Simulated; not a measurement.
Species: 2,6-lutidine, C₇H₉N, charge 0, multiplicity 1. SMILES: c1cc(nc(C)c1)C
Geometry: optimised at B3LYP-D3(BJ)/def2-TZVP.
Unstable Hartree-Fock reference: Cc1cccc(C)n1.

Quantity: enthalpy of formation at 298 K (from the atomisation energy, B3LYP-D3(BJ)/def2-TZVP harmonic zero-point and thermal terms from the program, and the atoms' enthalpies of formation in the G2/97 table; no spin-orbit terms, and no core term in the frozen-core levels), in kcal/mol. Valence correlation only, unless marked. UHF or UKS for open shells. No spin-orbit coupling. No relativistic terms. The coupled-cluster limit lacks core correlation, which all-electron functionals hold. Basis-set limits of correlation are two-point, X^-3; Hartree-Fock from the larger set. [CCSD(T)-MP2]/basis is that difference in the basis named.

Measured: 13.9 kcal/mol (CRC Handbook, as tabulated in the package chemicals); it holds spin-orbit and relativistic effects, which these rows lack, and core correlation, which the frozen-core levels lack. This is an older compilation, not checked against later work.

```
level                                                                 program  enthalpy of formation at 298 K (kcal/mol)  error against measurement
-------------------------------------------------------------  --------------  -----------------------------------------  -------------------------
SVWN5/def2-TZVPD                                                      unnamed                                     -267.6                     -281.5
PBE/def2-TZVPD                                                        unnamed                                      -39.5                      -53.4
BLYP/def2-TZVPD                                                       unnamed                                       29.7                       15.8
revPBE/def2-TZVPD                                                     unnamed                                       29.7                       15.8
r2SCAN-D3(BJ)/def2-TZVPD                                      unnamed + dftd3                                        4.8                       -9.1
r2SCAN-D4/def2-TZVPD                                          unnamed + dftd4                                        5.1                       -8.8
B3LYP-D4/def2-TZVPD                                           unnamed + dftd4                                        8.5                       -5.4
BHLYP-D3(BJ)/def2-TZVPD                                       unnamed + dftd3                                       64.4                       50.5
HSE06-D4/def2-TZVPD                                           unnamed + dftd4                                      -14.6                      -28.5
LC-wPBE-D3(BJ)/def2-TZVPD                                     unnamed + dftd3                                        1.9                      -12.0
RI-MP2/aug-cc-pVTZ                                                    unnamed                                       13.1                       -0.8
SCS-MP2/aug-cc-pVTZ                                                   unnamed                                       31.6                       17.7
CCSD/aug-cc-pVDZ                                                      unnamed                                      169.2                      155.3
CCSD(T) with core electrons/cc-pwCVTZ                                 unnamed                                       53.9                       40.0
RI-MP2/CBS(aug-cc-pVTZ,aug-cc-pVQZ)+[CCSD(T)-MP2]/aug-cc-pVTZ         unnamed                                       19.1                        5.2
```

Nearest to the measured value here: RI-MP2/aug-cc-pVTZ; farthest: SVWN5/def2-TZVPD.
